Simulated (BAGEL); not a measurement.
**A workflow on singlet CH4BO+**

Aim: the energy (singlet CH4BO+, HF/6-31G*), then a single-point energy (doublet CH4BO, NEVPT2(3,3)/6-31G*), then a single-point energy (doublet CH4BO, CASPT2(3,3)/6-31G*) of CH4BO. 

Program for the calculation: BAGEL 1.2.2.

3 further runs of the same task are left out: 3 set aside as unsound or not needed.

## Step 1: The system as given

The species is CH4BO+ (7 atoms), meant as a singlet with charge +1. SMILES of the parent species: `[BH]OC`. One bond was lengthened or shortened from a relaxed shape. That shape belongs to the parent species and isn't relaxed for this state.

Bond lengths: B1–O2 1.320 Å, O2–C3 1.426 Å, B1–H4 1.026 Å, C3–H5 1.093 Å, C3–H6 1.090 Å, C3–H7 1.090 Å. Angles: B1–O2–C3 124.1°, O2–B1–H4 124.7°, O2–C3–H5 110.9°, O2–C3–H6 108.4°, O2–C3–H7 108.4°, H5–C3–H6 109.9°, H5–C3–H7 109.9°, H6–C3–H7 109.2°.

## Step 2: The energy at HF/6-31G(d) (density fitting with svp-jkfit, spherical functions) (run 1)

job.json reads:

```json
{ "bagel": [

{
  "title": "molecule",
  "basis": "6-31gs.json",
  "df_basis": "svp-jkfit",
  "geometry": [
    { "atom": "B", "xyz": [ -2.58123550, -1.78197961, -0.61830138 ] },
    { "atom": "O", "xyz": [ -0.60231430, -1.17991287,  0.77518266 ] },
    { "atom": "C", "xyz": [  1.12602922,  0.79617374,  0.16933647 ] },
    { "atom": "H", "xyz": [ -3.07741899, -0.89610813, -2.27069491 ] },
    { "atom": "H", "xyz": [  0.58859111,  1.73234406, -1.59094342 ] },
    { "atom": "H", "xyz": [  1.12754100,  2.15809936,  1.71588833 ] },
    { "atom": "H", "xyz": [  3.00951924, -0.01905411, -0.01642361 ] }
  ]
},
{ "title": "hf", "charge": 1 },
{ "title": "print", "file": "orbitals.molden", "orbitals": "true" }

]}
```

The basis set 6-31G* is read from a file made from the Basis Set Exchange's data (not shown).

Command:

```
$ BAGEL_NUM_THREADS=1 BAGEL job.json > job.out
```

What it wrote:

```text
* using 1 threads per process

  ===============================================================
  ===============================================================

  *** Geometry ***

  { "atom" : "B", "xyz" : [     -2.581236,     -1.781980,     -0.618301 ] },
  { "atom" : "O", "xyz" : [     -0.602314,     -1.179913,      0.775183 ] },
  { "atom" : "C", "xyz" : [      1.126029,      0.796174,      0.169336 ] },
  { "atom" : "H", "xyz" : [     -3.077419,     -0.896108,     -2.270695 ] },
  { "atom" : "H", "xyz" : [      0.588591,      1.732344,     -1.590943 ] },
  { "atom" : "H", "xyz" : [      1.127541,      2.158099,      1.715888 ] },
  { "atom" : "H", "xyz" : [      3.009519,     -0.019054,     -0.016424 ] },

  Number of auxiliary basis functions:      299

  Since a DF basis is specified, we compute 2- and 3-index integrals:
    o Being stored without compression. Storage requirement is 0.006 GB

  Number of basis functions:       50
  Number of electrons      :       23

    * METHOD: MOLECULE                             0.07

  *** RHF ***

  === Nuclear Repulsion ===
    65.2109990123

      * DIIS with orbital gradients will be used.

  === RHF iteration (6-31gs.json) ===
      0       -139.26530388          0.02715890           0.01
      1       -139.34927973          0.02029177           0.01
      2       -139.40440565          0.00281199           0.01
      3       -139.40619120          0.00042736           0.01
      4       -139.40625047          0.00014845           0.01
      5       -139.40625900          0.00004838           0.01
      6       -139.40625997          0.00001815           0.01
      7       -139.40626016          0.00000690           0.01
      8       -139.40626019          0.00000219           0.01
      9       -139.40626020          0.00000099           0.01
     10       -139.40626020          0.00000026           0.01
     11       -139.40626020          0.00000010           0.01
     12       -139.40626020          0.00000002           0.01
     13       -139.40626020          0.00000001           0.01
    * SCF iteration converged.

    * Permanent dipole moment:
           (    1.325938,     0.573894,     0.719407) a.u.

    * METHOD: HF                                   0.19

    * METHOD: PRINT                                0.01

  ===============================================================
```

Run time: 0.4 s. Hardware: 1 thread of Arm Neoverse V1, shared host; peak memory 0.083 GiB.

## Step 3: Doublet neutral CH4BO: the energy at NEVPT2(3,3)/6-31G(d) (density fitting with svp-jkfit, spherical functions) (run 2)

input.json reads:

```json
{ "bagel" : [

{
  "title" : "molecule",
  "basis" : "6-31gs.json",
  "df_basis" : "svp-jkfit",
  "geometry" : [
    { "atom" : "B", "xyz" : [    -2.58123550,    -1.78197961,    -0.61830138 ] },
    { "atom" : "O", "xyz" : [    -0.60231430,    -1.17991287,     0.77518266 ] },
    { "atom" : "C", "xyz" : [     1.12602922,     0.79617374,     0.16933647 ] },
    { "atom" : "H", "xyz" : [    -3.07741899,    -0.89610813,    -2.27069491 ] },
    { "atom" : "H", "xyz" : [     0.58859111,     1.73234406,    -1.59094342 ] },
    { "atom" : "H", "xyz" : [     1.12754100,     2.15809936,     1.71588833 ] },
    { "atom" : "H", "xyz" : [     3.00951924,    -0.01905411,    -0.01642361 ] }
  ]
},

{ "title" : "hf", "charge" : 1 },

{ "title" : "casscf", "nstate" : 1, "nact" : 3, "nclosed" : 10, "nspin" : 1, "active" : [6, 12, 19], "maxiter" : 200, "natocc" : "true" },

{
  "title" : "nevpt2",
  "nstate" : 1,
  "nact" : 3,
  "nclosed" : 10,
  "nspin" : 1,
  "active" : [6, 12, 19],
  "maxiter" : 200,
  "natocc" : "true",
  "ncore" : 3
},

{ "title" : "print", "file" : "orbitals.molden", "orbitals" : "true" }

]}
```

The basis set 6-31G* is read from a file made from the Basis Set Exchange's data (not shown).

Command:

```
$ BAGEL_NUM_THREADS=1 BAGEL input.json > input.out
```

What it wrote:

```text
* using 1 threads per process

  ===============================================================
  ===============================================================

  *** Geometry ***

  { "atom" : "B", "xyz" : [     -2.581236,     -1.781980,     -0.618301 ] },
  { "atom" : "O", "xyz" : [     -0.602314,     -1.179913,      0.775183 ] },
  { "atom" : "C", "xyz" : [      1.126029,      0.796174,      0.169336 ] },
  { "atom" : "H", "xyz" : [     -3.077419,     -0.896108,     -2.270695 ] },
  { "atom" : "H", "xyz" : [      0.588591,      1.732344,     -1.590943 ] },
  { "atom" : "H", "xyz" : [      1.127541,      2.158099,      1.715888 ] },
  { "atom" : "H", "xyz" : [      3.009519,     -0.019054,     -0.016424 ] },

  Number of auxiliary basis functions:      299

[... 21 lines left out ...]
    * SCF iteration converged.
[... 1 line left out ...]
    * Permanent dipole moment:
[... 28 lines left out ...]
    * Second-order optimization converged. *
[... 5 lines left out ...]
      0  0      -139.68409919     5.23e-02      0.00
      1  0      -139.69452472     1.66e-03      0.00
      2  0      -139.69454043     1.54e-04      0.00
[... 4 lines of this table left out ...]
      7  0 *    -139.69454061     1.04e-15      0.00

     * ci vector, state   0, <S^2> = 0.7500
       2a.    -0.9977611400
       .a2    -0.0605831376

    * METHOD: CASSCF                               0.79

    * freezing 3 orbitals

  === DF-NEVPT2 calculation ===

    * 3-index integral transformation done
    * assembly done

      NEVPT2 correlation energy:   -0.3463572304      0.04

          (+0)     -0.3033304107
          (+0)'    -0.0040394385
          (+1)     -0.0079937238
          (+1)'    -0.0000902925
          (+2)     -0.0000990150
          (-1)     -0.0177276073
          (-1)'    -0.0025092472
          (-2)     -0.0105674955

      NEVPT2 total energy:       -140.0408978411

    * METHOD: NEVPT2                               0.07

    * METHOD: PRINT                                0.01

  ===============================================================
```

Run time: 1.2 s. Hardware: 1 thread of Arm Neoverse V1, shared host; peak memory 0.14 GiB.

## Step 4: Doublet neutral CH4BO: a single-point energy at CASPT2(3,3)/6-31G(d) (density fitting with svp-jkfit, spherical functions) (run 3)

input.json reads:

```json
{ "bagel": [

{
  "title": "molecule",
  "basis": "6-31gs.json",
  "df_basis": "svp-jkfit",
  "angstrom": false,
  "geometry": [
    { "atom": "B", "xyz": [    -2.58123550,    -1.78197961,    -0.61830138 ] },
    { "atom": "O", "xyz": [    -0.60231430,    -1.17991287,     0.77518266 ] },
    { "atom": "C", "xyz": [     1.12602922,     0.79617374,     0.16933647 ] },
    { "atom": "H", "xyz": [    -3.07741899,    -0.89610813,    -2.27069491 ] },
    { "atom": "H", "xyz": [     0.58859111,     1.73234406,    -1.59094342 ] },
    { "atom": "H", "xyz": [     1.12754100,     2.15809936,     1.71588833 ] },
    { "atom": "H", "xyz": [     3.00951924,    -0.01905411,    -0.01642361 ] }
  ]
},

{ "title": "hf", "charge": 1 },

{ "title": "casscf", "nstate": 1, "nact": 3, "nclosed": 10, "nspin": 1, "active": [6, 12, 19], "maxiter": 200, "natocc": true },

{ "title": "print", "file": "orbitals.molden", "orbitals": true },

{ "title": "smith", "method": "caspt2", "ms": true, "xms": true, "sssr": true, "shift": 0.2, "shift_imag": true, "ncore": 3 }

]}
```

The basis set 6-31G* is read from a file made from the Basis Set Exchange's data (not shown).

Command:

```
$ BAGEL_NUM_THREADS=1 BAGEL input.json > input.out
```

What it wrote:

```text
* using 1 threads per process

  ===============================================================
  ===============================================================

  *** Geometry ***

  { "atom" : "B", "xyz" : [     -2.581236,     -1.781980,     -0.618301 ] },
  { "atom" : "O", "xyz" : [     -0.602314,     -1.179913,      0.775183 ] },
  { "atom" : "C", "xyz" : [      1.126029,      0.796174,      0.169336 ] },
  { "atom" : "H", "xyz" : [     -3.077419,     -0.896108,     -2.270695 ] },
  { "atom" : "H", "xyz" : [      0.588591,      1.732344,     -1.590943 ] },
  { "atom" : "H", "xyz" : [      1.127541,      2.158099,      1.715888 ] },
  { "atom" : "H", "xyz" : [      3.009519,     -0.019054,     -0.016424 ] },

  Number of auxiliary basis functions:      299

[... 21 lines left out ...]
    * SCF iteration converged.
[... 1 line left out ...]
    * Permanent dipole moment:
[... 28 lines left out ...]
    * Second-order optimization converged. *
[... 11 lines left out ...]
     * ci vector, state   0, <S^2> = 0.7500
[... 16 lines left out ...]
    * Zeroth order energy : state  0       -1.2839020692
[... 4 lines left out ...]
       #      aibj      arbs      arbi      airj      risj      airs      arst      rist         Etot      error   time
[... 10 lines left out ...]
      ------------------------------------------------------------------------------------------------------------------

    * CASPT2 energy : state  0     -140.0488412707
        w/o shift correction       -140.0472780313
        reference weight              0.9014430717

    * METHOD: SMITH                                0.19

  ===============================================================
```

Wall time 1.4 s (1 thread of Arm Neoverse V1, shared host); peak memory 0.14 GiB.

## Step 5: Results

```
                                  quantity          value
            run 1, HF/6-31G*: total energy  -139.40626 Eh
             run 1, HF/6-31G*: HOMO energy      -19.71 eV
             run 1, HF/6-31G*: LUMO energy       -6.51 eV
           run 1, HF/6-31G*: HOMO–LUMO gap       13.19 eV
doublet neutral CH4BO, run 2: total energy  -140.04090 Eh
doublet neutral CH4BO, run 3: total energy  -140.04884 Eh
```
